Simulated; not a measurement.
Results of r²SCANh (plane waves, PAW) for rock-salt MgSe.

Settings: plane-wave cutoff 520 eV, 8×8×8 k mesh, Fermi–Dirac smearing 0.01 eV, scalar-relativistic PAW data made under PBE.

Computed at the level's own relaxed cell.

Question: Predict the bulk modulus B0, pressure derivative B′ of the bulk modulus and band gap.

Answer: 
- bulk modulus B0 = 67.3 GPa
- pressure derivative B′ of the bulk modulus = 4.1
- band gap = 3.01 eV (on the SCF k mesh) (indirect)

Spin–orbit coupling is not included.

The result took about 9 core-minutes (a rough figure).

The program is a code for electronic structure.
